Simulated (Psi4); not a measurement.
# HNO3 (SMILES O=NOO) at wB97M-V/6-311+G(d,p)

What is the vertical ionisation energy of HNO3 at wB97M-V/6-311+G**? 

The results are computed with Psi4 1.11.

1 further run of the same task is left out (set aside as unsound or not needed).

**1. The molecule**

HNO3 has 5 atoms, charge 0, and is taken as a singlet. SMILES: `O=NOO`. Geometry: relaxed at PBE0-D4/def2-TZVP. This is one conformer, not always the lowest.

Bond lengths: O1–N2 1.180 Å, N2–O3 1.353 Å, O3–O4 1.401 Å, O4–H5 0.984 Å. Angles: O1–N2–O3 114.6°, N2–O3–O4 114.1°, O3–O4–H5 101.0°.

**2. A single-point energy at wB97M-V/6-311+G(d,p)**

Contents of input.dat:

```
memory 2200 MB

molecule {
  O      0.25766416    -1.57850713     1.85015526
  N     -1.64740654    -1.18731492     0.75738333
  O     -1.46470782     0.54524268    -1.11304869
  O      0.96111471     1.56257674    -1.41266476
  H      1.89335440     0.65800264    -0.08178735
  units bohr
  symmetry c1
  no_reorient
  no_com
}

set puream true
set e_convergence 1e-09
set d_convergence 1e-08
set scf_type pk
set dft_radial_points 99
set dft_spherical_points 590

result, w = energy("wb97m-v/6-311+G**", return_wfn=True)
```

Started as:

```
$ psi4 -i input.dat -o output.dat -n 1
```

output.dat:

```text
Psi4 1.11 release

   => Loading Basis Set <=

    Name: 6-311+G**
    Role: ORBITAL
    Keyword: BASIS

         ---------------------------------------------------------
                                   SCF
                              RKS Reference
                        1 Threads,   2098 MiB Core
         ---------------------------------------------------------

  ==> Geometry <==

    Molecular point group: c1
    Full point group: C1

    Geometry (in Bohr), charge = 0, multiplicity = 1:

       Center              X                  Y                   Z               Mass
    ------------   -----------------  -----------------  -----------------  -----------------
         O            0.257664160000    -1.578507130000     1.850155260000    15.994914619570
         N           -1.647406540000    -1.187314920000     0.757383330000    14.003074004430
         O           -1.464707820000     0.545242680000    -1.113048690000    15.994914619570
         O            0.961114710000     1.562576740000    -1.412664760000    15.994914619570
         H            1.893354400000     0.658002640000    -0.081787350000     1.007825032230

  Running in c1 symmetry.

  Rotational constants: A =      0.66438  B =      0.27423  C =      0.19411 [cm^-1]
  Rotational constants: A =  19917.59463  B =   8221.12575  C =   5819.20741 [MHz]
  Nuclear repulsion =  124.505206427260205

  Charge       = 0
  Multiplicity = 1
  Electrons    = 32
  Nalpha       = 16
  Nbeta        = 16

  ==> Algorithm <==

  SCF Algorithm Type is PK.
  DIIS enabled.
  MOM disabled.
  Fractional occupation disabled.
  Guess Type is SAD.
  Energy threshold   = 1.00e-09
  Density threshold  = 1.00e-08
  Integral threshold = 1.00e-12

  ==> Primary Basis <==

  Basis Set: 6-311+G**
    Blend: 6-311+G**
    Number of shells: 44
    Number of basis functions: 94
    Number of Cartesian functions: 98
    Spherical Harmonics?: true
    Max angular momentum: 2

  ==> DFT Potential <==

   => LibXC <=

    Version 7.1.2

   => Composite Functional: WB97M-V <=

    wB97M-V Hyb-GGA Exchange-Correlation Functional

    Deriv               =              1
    GGA                 =           TRUE
    Meta                =           TRUE

    Exchange Hybrid     =           TRUE
    MP2 Hybrid          =          FALSE

   => Exchange-Correlation Functionals <=

    1.0000   wB97M-V exchange-correlation functional

   => Exact (HF) Exchange <=

    0.8500            HF,LR [omega = 0.3000]
    0.1500               HF

   => LibXC Density Thresholds  <==

    XC_HYB_MGGA_XC_WB97M_V:  1.00E-13

   => VV10 Non-Local Parameters <=

    VV10 B              =     6.0000E+00
    VV10 C              =     1.0000E-02

   => Molecular Quadrature <=

    Radial Scheme          =       TREUTLER
    Pruning Scheme         =           NONE
    Nuclear Scheme         =       TREUTLER

    Blocking Scheme        =         OCTREE
    BS radius alpha        =              1
    Pruning alpha          =              1
    Radial Points          =             99
    Spherical Points       =            590
    Total Points           =         283274
    Total Blocks           =           2114
    Max Points             =            256
    Max Functions          =             94
    Weights Tolerance      =       1.00E-15

  ==> Integral Setup <==

  Using in-core PK algorithm.
   Calculation information:
      Number of atoms:                   5
      Number of AO shells:              44
      Number of primitives:             82
      Number of atomic orbitals:        98
      Number of basis functions:        94

      Integral cutoff                 1.00e-12
      Number of threads:                 1

  Performing in-core PK
  Using 29911035 doubles for integral storage.
  We computed 464197 shell quartets total.
  Whereas there are 490545 unique shell quartets.

  Computing range-separated integrals for PK
  We computed 464197 wK shell quartets total.
  Whereas there are 490545 wK unique shell quartets.

  ==> DiskJK: Disk-Based J/K Matrices <==

    J tasked:                  Yes
    K tasked:                  Yes
    wK tasked:                 Yes
    Omega:               3.000E-01
    Memory [MiB]:              595
    Schwarz Cutoff:          1E-12

  Cached 50.0% of DFT collocation blocks in 0.804 [GiB].

  Minimum eigenvalue in the overlap matrix is 7.9455831980E-04.
  Reciprocal condition number of the overlap matrix is 1.0065965317E-04.
    Using symmetric orthogonalization.

  ==> Pre-Iterations <==

  SCF Guess: Superposition of Atomic Densities via on-the-fly atomic UHF (no occupation information).

   -------------------------
    Irrep   Nso     Nmo
   -------------------------
     A         94      94
   -------------------------
    Total      94      94
   -------------------------

  ==> Iterations <==

                        Total Energy        Delta E     RMS |[F,P]|

   @RKS iter SAD:  -280.28382893336590   -2.80284e+02   0.00000e+00
   @RKS iter   1:  -280.73595469660489   -4.52126e-01   6.01915e-03 ADIIS/DIIS
   @RKS iter   2:  -280.68407313646429    5.18816e-02   7.66437e-03 ADIIS/DIIS
   @RKS iter   3:  -280.84546098347988   -1.61388e-01   1.30435e-03 ADIIS/DIIS
   @RKS iter   4:  -280.85012774837105   -4.66676e-03   5.07099e-04 ADIIS/DIIS
   @RKS iter   5:  -280.85091832573414   -7.90577e-04   1.54486e-04 ADIIS/DIIS
   @RKS iter   6:  -280.85105571264188   -1.37387e-04   3.94413e-05 DIIS
   @RKS iter   7:  -280.85106835546554   -1.26428e-05   1.94294e-05 DIIS
   @RKS iter   8:  -280.85107245356556   -4.09810e-06   1.10006e-05 DIIS
   @RKS iter   9:  -280.85107344160042   -9.88035e-07   2.87389e-06 DIIS
   @RKS iter  10:  -280.85107354335548   -1.01755e-07   4.98660e-07 DIIS
   @RKS iter  11:  -280.85107354682157   -3.46608e-09   1.10798e-07 DIIS
   @RKS iter  12:  -280.85107354705013   -2.28567e-10   2.29120e-08 DIIS
   @RKS iter  13:  -280.85107354705980   -9.66338e-12   6.95940e-09 DIIS
  Energy and wave function converged.

  ==> Post-Iterations <==

   Electrons on quadrature grid:
      Ntotal   =   31.9999999866 ; deviation = -1.336e-08

    Orbital Energies [Eh]
    ---------------------

    Doubly Occupied:

       1A    -19.497527     2A    -19.447530     3A    -19.437978
       4A    -14.725487     5A     -1.433605     6A     -1.308733
       7A     -1.122356     8A     -0.841325     9A     -0.746111
      10A     -0.678985    11A     -0.674648    12A     -0.560307
      13A     -0.556115    14A     -0.555936    15A     -0.437342
      16A     -0.427969

    Virtual:

      17A     -0.013184    18A      0.052614    19A      0.089504
      20A      0.117569    21A      0.123916    22A      0.124002
      23A      0.174183    24A      0.196505    25A      0.207159
      26A      0.212334    27A      0.228559    28A      0.241270
      29A      0.256725    30A      0.280371    31A      0.303109
      32A      0.320639    33A      0.341229    34A      0.364606
      35A      0.399798    36A      0.412670    37A      0.500862
      38A      0.567831    39A      0.799631    40A      0.804781
      41A      0.867077    42A      0.967892    43A      1.040732
      44A      1.045324    45A      1.072268    46A      1.079849
      47A      1.107090    48A      1.156325    49A      1.165176
      50A      1.204295    51A      1.278691    52A      1.412826
      53A      1.466310    54A      1.565246    55A      1.649914
      56A      1.810314    57A      1.828645    58A      1.882788
      59A      1.937910    60A      2.107055    61A      2.248102
      62A      2.469807    63A      2.543935    64A      2.604011
      65A      2.718722    66A      2.765325    67A      2.820072
      68A      3.013922    69A      3.082712    70A      3.151958
      71A      3.216315    72A      3.259616    73A      3.366611
      74A      3.389514    75A      3.594681    76A      3.697389
      77A      3.763286    78A      3.889511    79A      3.920767
      80A      4.206703    81A      4.517148    82A      4.910768
      83A      4.967463    84A      5.045790    85A      5.110538
      86A      5.173967    87A      5.431403    88A      5.521148
      89A      5.803590    90A      6.193928    91A     35.789758
      92A     50.298188    93A     50.327056    94A     50.414203

    Final Occupation by Irrep:
              A
    DOCC [    16 ]
    NA   [    16 ]
    NB   [    16 ]

  @RKS Final Energy:  -280.85107354705980

   => Energetics <=

    Nuclear Repulsion Energy =            124.5052064272602053
    One-Electron Energy =                -630.8214588425562397
    Two-Electron Energy =                 249.2343139701243899
    DFT Exchange-Correlation Energy =     -23.8993026187422899
    Empirical Dispersion Energy =           0.0000000000000000
    VV10 Nonlocal Energy =                  0.1301675168541550
    Total Energy =                       -280.8510735470597979

Computation Completed

Properties will be evaluated at   0.000000,   0.000000,   0.000000 [a0]

Properties computed using the SCF density matrix

 Multipole Moments:

 ------------------------------------------------------------------------------------
     Multipole            Electronic (a.u.)      Nuclear  (a.u.)        Total (a.u.)
 ------------------------------------------------------------------------------------

 L = 1.  Multiply by 2.5417464519 to convert [e a0] to [Debye]
 Dipole X            :         11.9077648          -11.6059230            0.3018418
 Dipole Y            :          3.3041714           -3.4187035           -0.1145321
 Dipole Z            :          0.4164721           -0.1845696            0.2319026
 Magnitude           :                                                    0.3974983

 ------------------------------------------------------------------------------------

	total time  =         93 seconds =       1.55 minutes

    Psi4 run time: 0:01:33.45
```

Run time: 95 s. Hardware: 1 thread of Intel Xeon 6975P-C (Granite Rapids), shared host; peak memory 1.3 GiB.

(Part 1 of 2 ends here.)
